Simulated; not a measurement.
This script for a rigid scan of one bond length of C₃H₄O, SMILES O=C1CC1 with the program through its Python package holds a mistake.

The script reads `c3h4o.xyz`:
```text
8

O    -1.74580    0.46980    0.82610
C    -0.74130    0.20380    0.32980
C     0.52020    0.66000   -0.00060
C     0.06070   -0.82190   -0.27770
H     0.64930    1.33370   -0.83550
H     1.24330    0.81230    0.83020
H    -0.25110   -1.09270   -1.28350
H     0.35690   -1.62220    0.35540
```

`scan_c3h4o.py`:
```python
"""Potential curve of C3H4O along one bond."""

import dft
import numpy as np

BASIS = "def2-SVP"
FUNCTIONAL = "PBE"
VDW = "d4"


def main() -> None:
    mol = dft.Crystal.molecule_from_extxyz("c3h4o.xyz")

    symbols = [site.symbol for site in mol.cartesian_sites]
    start = np.array([site.position_ang for site in mol.cartesian_sites])
    axis = (start[5] - start[2]) / np.linalg.norm(start[5] - start[2])
    moving = [5]
    lengths, energies = [0.978, 1.023, 1.067, 1.112, 1.156, 1.201, 1.245, 1.312], []
    for length in lengths:
        xyz = start.copy()
        xyz[moving] += (length - np.linalg.norm(start[5] - start[2])) * axis
        point = dft.Crystal.molecule()
        for symbol, place in zip(symbols, xyz):
            point = point.atom(symbol, place.tolist())
        base = point.calculation()
        base = base.basis(gaussian=BASIS)
        base = base.functional(FUNCTIONAL, dispersion=VDW)
        base = base.spin("collinear", total=3)
        rep = base.run(threads=1).report
        energies.append(rep["free_energy_ev"])
        print(f"r = {length:6.3f} A  E = {energies[-1]:.5f} eV  <S^2> = {abs(rep['mean_field']['state']['spin_squared']):.3f}")

    # quartic fit about the minimum
    fit = np.polynomial.Polynomial.fit(lengths, np.array(energies) - min(energies), 4).convert()
    roots = [r.real for r in fit.deriv().roots() if abs(r.imag) < 1e-9 and fit.deriv(2)(r.real) > 0]
    r_e = min(roots, key=lambda r: abs(r - lengths[int(np.argmin(energies))]))
    print(f"minimum of the fit at {r_e:.4f} A, force constant {fit.deriv(2)(r_e):.2f} eV/A^2")


if __name__ == "__main__":
    main()
```

```console
$ python scan_c3h4o.py
Traceback (most recent call last):
  File "scan_c3h4o.py", line 41, in <module>
    main()
    ~~~~^^
  File "scan_c3h4o.py", line 29, in main
    rep = base.run(threads=1).report
          ~~~~~~~~^^^^^^^^^^^
  ...
dft.GaussianBasisError: a molecule whose nuclei and cores have a total charge of 30 cannot have a net charge of 0 together with 3 unpaired electrons
```
(Library frames cut from the traceback.)

What is wrong, and how is it mended?

The fault: the count of unpaired electrons doesn't fit the count of electrons. The change:

`scan_c3h4o.py`
```python
"""Potential curve of C3H4O along one bond."""

import dft
import numpy as np

BASIS = "def2-SVP"
FUNCTIONAL = "PBE"
VDW = "d4"


def main() -> None:
    mol = dft.Crystal.molecule_from_extxyz("c3h4o.xyz")

    symbols = [site.symbol for site in mol.cartesian_sites]
    start = np.array([site.position_ang for site in mol.cartesian_sites])
    axis = (start[5] - start[2]) / np.linalg.norm(start[5] - start[2])
    moving = [5]
    lengths, energies = [0.978, 1.023, 1.067, 1.112, 1.156, 1.201, 1.245, 1.312], []
    for length in lengths:
        xyz = start.copy()
        xyz[moving] += (length - np.linalg.norm(start[5] - start[2])) * axis
        point = dft.Crystal.molecule()
        for symbol, place in zip(symbols, xyz):
            point = point.atom(symbol, place.tolist())
        base = point.calculation()
        base = base.basis(gaussian=BASIS)
        base = base.functional(FUNCTIONAL, dispersion=VDW)
        rep = base.run(threads=1).report
        energies.append(rep["free_energy_ev"])
        print(f"r = {length:6.3f} A  E = {energies[-1]:.5f} eV  <S^2> = {abs(rep['mean_field']['state']['spin_squared']):.3f}")

    # quartic fit about the minimum
    fit = np.polynomial.Polynomial.fit(lengths, np.array(energies) - min(energies), 4).convert()
    roots = [r.real for r in fit.deriv().roots() if abs(r.imag) < 1e-9 and fit.deriv(2)(r.real) > 0]
    r_e = min(roots, key=lambda r: abs(r - lengths[int(np.argmin(energies))]))
    print(f"minimum of the fit at {r_e:.4f} A, force constant {fit.deriv(2)(r_e):.2f} eV/A^2")


if __name__ == "__main__":
    main()
```

After the fix:

```console
$ python scan_c3h4o.py
r =  0.978 A  E = -5210.66249 eV  <S^2> = 0.000
r =  1.023 A  E = -5210.87161 eV  <S^2> = 0.000
r =  1.067 A  E = -5210.97423 eV  <S^2> = 0.000
r =  1.112 A  E = -5210.99814 eV  <S^2> = 0.000
r =  1.156 A  E = -5210.96018 eV  <S^2> = 0.000
r =  1.201 A  E = -5210.87334 eV  <S^2> = 0.000
r =  1.245 A  E = -5210.75286 eV  <S^2> = 0.000
r =  1.312 A  E = -5210.52177 eV  <S^2> = 0.000
minimum of the fit at 1.1045 A, force constant 32.73 eV/A^2
```

What to keep in mind:
- Total energies depend on the basis set; only differences at equal settings carry meaning.
- The rest of the molecule is held rigid at a force-field or estimated start geometry, and the basis set is modest; single-reference methods fail as a bond breaks.
- The orbitals are restricted, so S² is zero by construction.
- Timing: 9.4 s on 1 thread of Arm Neoverse V2, on a shared host, peak memory 0.17 GiB.
